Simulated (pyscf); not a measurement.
## Routes from HO–Zn–Cl (SMILES [OH][Zn][Cl]) + NH₃ (SMILES N)

Candidate steps break at most two bonds and form at most two. Each was searched with GFN2-xTB (tblite) first. Structures and frequencies: ωB97X-D3(BJ)/def2-SVP in PySCF. Energies: ωB97M-D3(BJ)/def2-TZVP, kcal/mol, from the separated reactants, singlet surface; ΔG‡ with ideal gas, 1 atm, RRHO with modes under 100 cm⁻¹ raised to 100, one conformer, R ln 2 for chiral ones without a mode under 150 cm⁻¹.

```
products                         type   ΔE‡    ΔE  ΔG‡ 298 K  ΔG‡ 900 K  ν‡ (cm⁻¹)
---------------  --------------------  ----  ----  ---------  ---------  ---------
H₂O + H₂N–Zn–Cl  four-centre exchange  -1.8  +5.1          –          –      1016i
HO–Zn–Cl + NH₃   four-centre exchange  36.0   0.0       44.6       64.9      1586i
```

A dash marks a saddle under its separated products, where this table gives no free-energy barrier. Row 1: On the reactant side the descent ends in an adduct with a N–Zn contact, 23.6 kcal/mol under the separated species and 20.9 kcal/mol under the saddle at ωB97X-D3(BJ)/def2-TZVP. On the product side the descent ends in an adduct with a O–Zn contact, 13.1 kcal/mol under the separated species and 5.3 kcal/mol under the saddle at ωB97X-D3(BJ)/def2-TZVP. Row 2: On the reactant side the descent ends in a complex (not fully relaxed), 7.4 kcal/mol under the separated species and 44.1 kcal/mol under the saddle at ωB97X-D3(BJ)/def2-TZVP. On the product side the descent ends in a complex, 7.4 kcal/mol under the separated species and 44.2 kcal/mol under the saddle at ωB97X-D3(BJ)/def2-TZVP. 

Candidates for which no direct saddle was found, with how the search ended (this doesn't prove that none exists):
- H₂N–Zn–OH + HCl: saddle search did not converge

Plain bond fissions and candidates not yet searched are not listed, and one of them may be faster. Each barrier is that of the saddle found; lower ones may exist. Elements up to Kr have no core potential and no relativistic terms here.
